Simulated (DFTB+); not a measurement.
# DFTB2-D4 run of C5H6O (2-methylfuran)

What is the energy change on altering one bond length of C5H6O (2-methylfuran) at DFTB2-D4? 

The calculation is run with DFTB+ 25.1.

7 further runs of the same task are left out: 7 set aside as unsound or not needed.

## 1. Starting point

C5H6O has 12 atoms, charge 0, and is taken as a singlet. SMILES: `Cc1ccco1`. The coordinates come from a PBE0-D4/def2-TZVP relaxation.

Bond lengths: C1–C2 1.477 Å, C2–C3 1.356 Å, C3–C4 1.428 Å, C4–C5 1.351 Å, C2–O6 1.356 Å, C5–O6 1.354 Å, C1–H7 1.094 Å, C1–H8 1.090 Å, C1–H9 1.094 Å, C3–H10 1.078 Å, C4–H11 1.078 Å, C5–H12 1.077 Å. Some angles: C1–C2–C3 133.5°, C1–C2–O6 116.9°, C3–C2–O6 109.6°, C2–C3–C4 106.6°, C3–C4–C5 105.9°, C4–C5–O6 110.4°, C2–O6–C5 107.5°, C2–C1–H7 111.3°, C2–C1–H8 109.8°, C2–C1–H9 111.3°.

## 2. Energy and forces at DFTB2-D4

The input, mol.gen:

```
12 C
C O H
   1  1     -0.453400     -0.439600      1.798400
   2  1     -0.101300     -0.096900      0.405400
   3  1      0.779700     -0.611000     -0.488400
   4  1      0.650300      0.164600     -1.680000
   5  1     -0.299100      1.089900     -1.418800
   6  2     -0.765300      0.944000     -0.156200
   7  3     -1.509300     -0.710100      1.886800
   8  3      0.146800     -1.285500      2.132600
   9  3     -0.269900      0.401100      2.473300
  10  3      1.442900     -1.444200     -0.317900
  11  3      1.192700      0.046200     -2.604400
  12  3     -0.737000      1.886300     -1.996800
```

The input, dftb_in.hsd:

```
Geometry = GenFormat {
  <<< "mol.gen"
}

Hamiltonian = DFTB {
  SCC = Yes
  SlaterKosterFiles = Type2FileNames {
    Prefix = "slakos/"
    Separator = ""
    Suffix = ".spl"
    LowerCaseTypeName = Yes
  }
  MaxAngularMomentum = {
    C = "p"
    O = "p"
    H = "s"
  }
  SCCTolerance = 1e-08
  MaxSCCIterations = 300
  Filling = Fermi {
    Temperature [Kelvin] = 300
  }
  SpinPolarisation = Colinear {
    UnpairedElectrons = 0
  }
  SpinConstants = {
    ShellResolvedSpin = No
    C = -0.023
    O = -0.028
    H = -0.072
  }
  Dispersion = DftD4 {
    s6 = 1.0
    s8 = 1.2916225
    s9 = 0.0
    a1 = 0.5965326
    a2 = 4.8778602
  }
}

Analysis = {
  PrintForces = Yes
}

Options = {
  WriteResultsTag = Yes
}

ParserOptions = {
  ParserVersion = 14
}
```

Started as:

```console
dftb+ > run.log
```

The log of the run:

```text
|  DFTB+ development version (commit: a23bfb2)

Reading input file 'dftb_in.hsd'
Parser version: 14

--------------------------------------------------------------------------------
Reading SK-files:
./slakos/cc.spl
./slakos/co.spl
./slakos/ch.spl
./slakos/oo.spl
./slakos/oh.spl
./slakos/hh.spl
Done.

Processed input in HSD format written to 'dftb_pin.hsd'

[... 43 lines left out ...]
 iSCC Total electronic   Diff electronic      SCC error
    1   -0.14561369E+02    0.00000000E+00    0.53134439E+00
    2   -0.14564545E+02   -0.14561369E+02    0.82605042E-01
    3   -0.14566833E+02   -0.31765675E-02    0.51459895E-01
[... 10 lines of this table left out ...]
   14   -0.14568371E+02   -0.10658141E-13    0.25334441E-08

Total Energy:                      -14.1558324033 H         -385.1998 eV
Extrapolated to 0K:                -14.1558324033 H         -385.1998 eV
Total Mermin free energy:          -14.1558324033 H         -385.1998 eV
Force related energy:              -14.1558324033 H         -385.1998 eV

--------------------------------------------------------------------------------
--------------------------------------------------------------------------------
SCC                                    +       0.03 ( 85.9%)       0.05 ( 88.7%)
--------------------------------------------------------------------------------
Missing                                +       0.01 ( 14.1%)       0.01 ( 11.3%)
Total                                  =       0.04 (100.0%)       0.05 (100.0%)
--------------------------------------------------------------------------------
```

detailed.out:

```text
Fermi distribution function

Calculation with static geometry

********************************************************************************
 iSCC Total electronic   Diff electronic      SCC error
   14   -0.14568371E+02   -0.10658141E-13    0.25334441E-08
********************************************************************************

 Total charge:     0.00000000

 Atomic gross charges (e)
 Atom           Charge
    1      -0.18888671
    2       0.15708287
    3      -0.18005918
    4      -0.14969071
    5       0.04061215
    6      -0.12665024
    7       0.07165792
    8       0.06616551
    9       0.07165291
   10       0.08308810
   11       0.08312237
   12       0.07190502

[... 142 lines left out ...]
Band energy:                        -6.9428175517 H         -188.9237 eV
[... 7 lines left out ...]
Band energy:                        -6.9428175517 H         -188.9237 eV
[... 5 lines left out ...]
Energy H0:                         -14.5750213253 H         -396.6065 eV
Energy SCC:                          0.0066506981 H            0.1810 eV
Energy SPIN:                         0.0000000000 H            0.0000 eV
Total Electronic energy:           -14.5683706272 H         -396.4255 eV
Repulsive energy:                    0.4166975593 H           11.3389 eV
Dispersion energy:                  -0.0041593354 H           -0.1132 eV
Total energy:                      -14.1558324033 H         -385.1998 eV
Extrapolated to 0:                 -14.1558324033 H         -385.1998 eV
Total Mermin free energy:          -14.1558324033 H         -385.1998 eV
Force related energy:              -14.1558324033 H         -385.1998 eV

Non-constrained calculation

SCC converged

Total Forces
    1      0.003624505259     -0.003674243565     -0.000642380829
    2     -0.012636090789     -0.001090331038      0.028764402550
    3      0.016033497334     -0.011282458845     -0.012591898532
[... 8 lines of this table left out ...]
   12     -0.003434802444      0.008468621588     -0.008730472296

Maximal derivative component:        0.287644E-01 au

Dipole moment:   -0.06609197   -0.01856758    0.17502906 au
Dipole moment:   -0.16798905   -0.04719407    0.44487953 Debye
```

Wall time 0.16 s (1 thread of Intel Xeon Platinum 8175M at 2.50GHz (Skylake/Cascade Lake), shared host).

## 3. The distorted shape

dftb_in.hsd, as its differences from that of step 2:

```diff
@@ -1,3 +1,20 @@
-Geometry = GenFormat {
-  <<< "mol.gen"
+# DFTB2 energy and gradient
+Geometry = {
+  TypeNames = {
+    "C" "O" "H"
+  }
+  TypesAndCoordinates [Angstrom] = {
+    1 -0.136678 -0.358462 1.771884
+    1 0.215422 -0.015762 0.378884
+    1 1.096422 -0.529862 -0.514916
+    1 0.967022 0.245738 -1.706516
+    1 0.017622 1.171038 -1.445316
+    2 -0.448578 1.025138 -0.182716
+    3 -1.509300 -0.710100 1.886800
+    3 0.463522 -1.204362 2.106084
+    3 0.046822 0.482238 2.446784
+    3 1.759622 -1.363062 -0.344416
+    3 1.509422 0.127338 -2.630916
+    3 -0.420278 1.967438 -2.023316
+  }
 }
@@ -20,3 +37,3 @@
   Filling = Fermi {
-    Temperature [Kelvin] = 300
+    Temperature [K] = 300
   }
```

Started as:

```console
dftb+ > output.log
```

The log of the run:

```text
|  DFTB+ development version (commit: a23bfb2)

Reading input file 'dftb_in.hsd'
Parser version: 14

--------------------------------------------------------------------------------
Reading SK-files:
./slakos/cc.spl
./slakos/co.spl
./slakos/ch.spl
./slakos/oo.spl
./slakos/oh.spl
./slakos/hh.spl
Done.

Processed input in HSD format written to 'dftb_pin.hsd'

[... 43 lines left out ...]
 iSCC Total electronic   Diff electronic      SCC error
    1   -0.14512244E+02    0.00000000E+00    0.52395839E+00
    2   -0.14515225E+02   -0.14512244E+02    0.75769987E-01
    3   -0.14517351E+02   -0.29813292E-02    0.47382189E-01
[... 10 lines of this table left out ...]
   14   -0.14518806E+02    0.17763568E-14    0.43981441E-08

Total Energy:                      -14.1222488054 H         -384.2859 eV
Extrapolated to 0K:                -14.1222488054 H         -384.2859 eV
Total Mermin free energy:          -14.1222488054 H         -384.2859 eV
Force related energy:              -14.1222488054 H         -384.2859 eV

--------------------------------------------------------------------------------
--------------------------------------------------------------------------------
SCC                                    +       0.03 ( 87.2%)       0.05 ( 90.4%)
--------------------------------------------------------------------------------
Missing                                +       0.00 ( 12.8%)       0.01 (  9.6%)
Total                                  =       0.04 (100.0%)       0.05 (100.0%)
--------------------------------------------------------------------------------
```

detailed.out:

```text
Fermi distribution function

Calculation with static geometry

********************************************************************************
 iSCC Total electronic   Diff electronic      SCC error
   14   -0.14518806E+02    0.17763568E-14    0.43981441E-08
********************************************************************************

 Total charge:    -0.00000000

 Atomic gross charges (e)
 Atom           Charge
    1      -0.15291618
    2       0.15708130
    3      -0.17338014
    4      -0.14992628
    5       0.04560682
    6      -0.12364029
    7       0.00781422
    8       0.07029366
    9       0.07675577
   10       0.08427635
   11       0.08465518
   12       0.07337958

[... 142 lines left out ...]
Band energy:                        -6.9508428539 H         -189.1421 eV
[... 7 lines left out ...]
Band energy:                        -6.9508428539 H         -189.1421 eV
[... 5 lines left out ...]
Energy H0:                         -14.5250120667 H         -395.2457 eV
Energy SCC:                          0.0062065261 H            0.1689 eV
Energy SPIN:                         0.0000000000 H            0.0000 eV
Total Electronic energy:           -14.5188055406 H         -395.0768 eV
Repulsive energy:                    0.4008789686 H           10.9085 eV
Dispersion energy:                  -0.0043222334 H           -0.1176 eV
Total energy:                      -14.1222488054 H         -384.2859 eV
Extrapolated to 0:                 -14.1222488054 H         -384.2859 eV
Total Mermin free energy:          -14.1222488054 H         -384.2859 eV
Force related energy:              -14.1222488054 H         -384.2859 eV

Non-constrained calculation

SCC converged

Total Forces
    1     -0.072995715103     -0.021498914103     -0.003164896610
    2     -0.020474974967     -0.003131765605      0.038240333424
    3      0.016838783082     -0.012657433315     -0.015183726467
[... 8 lines of this table left out ...]
   12     -0.003455422664      0.008406572651     -0.008771124554

Maximal derivative component:        0.867725E-01 au

Dipole moment:    0.08606346    0.03988272    0.07699612 au
Dipole moment:    0.21875152    0.10137177    0.19570463 Debye
```

It took 0.18 s on 1 thread of Intel Xeon Platinum 8175M at 2.50GHz (Skylake/Cascade Lake), shared host.

## 4. Results

At DFTB2-D4:

| quantity | value |
| --- | --- |
| first shape: total energy | -14.15583 Eh |
| first shape: dipole moment | 0.48 D |
| first shape: HOMO energy | -5.61 eV |
| first shape: LUMO energy | -0.36 eV |
| first shape: HOMO–LUMO gap | 5.24 eV |
| first shape: dispersion energy | -10.92 kJ/mol |
| first shape: largest force on an atom | 1.617 eV/Å |
| distorted shape: total energy | -14.12225 Eh |
| distorted shape: dipole moment | 0.31 D |
| distorted shape: HOMO energy | -5.70 eV |
| distorted shape: LUMO energy | -0.81 eV |
| distorted shape: HOMO–LUMO gap | 4.89 eV |
| distorted shape: dispersion energy | -11.35 kJ/mol |
| distorted shape: largest force on an atom | 4.618 eV/Å |
| energy change with the C1–H7 bond stretched from 1.094 to 1.422 Å | 0.914 eV |

**Reading.** With the C1–H7 bond stretched from 1.094 to 1.422 Å the energy rises by 0.91 eV (21.1 kcal/mol). The first shape isn't relaxed at this level, so the change isn't measured from a minimum. The largest force (first shape) is 1.62 eV/Å: the shape isn't a stationary point for this species at this level. The dipole (first shape) comes from point charges on the atoms alone, without atomic dipoles, so it is partial. The dipole (distorted shape) comes from point charges on the atoms alone, without atomic dipoles, so it is partial. Mulliken charges (distorted shape) run from -0.17 on C3 to +0.16 on C2.
